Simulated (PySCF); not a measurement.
Gas-phase reaction: 2 t-C2H2Cl2 → 2 CCl2 + C2H4

Method: PySCF energies (xtb for GFN2) plus ideal-gas RRHO corrections (1 bar). † marks an energy on the PBE0/def2-TZVP geometry and frequencies; other levels use their own. MP2 freezes the core. 6-31G* has spherical d functions here. All species are closed-shell singlets. B3LYP is the form with VWN-RPA correlation. MP2 isn't extrapolated to the basis-set limit.

| level | ΔH°(298 K), kJ |
|---|---|
| B3LYP/6-31G* | ___ |
| B3LYP/def2-TZVP† | 486 |
| GFN2-xTB | ___ |
| M06-2X/def2-TZVP† | ___ |
| MP2/def2-TZVPP† | 553 |
| PBE/def2-TZVP† | 490 |

Q: What belongs in the gaps?

A: 
- B3LYP/6-31G*, ΔH°(298 K), kJ: 517
- GFN2-xTB, ΔH°(298 K), kJ: 485
- M06-2X/def2-TZVP†, ΔH°(298 K), kJ: 524
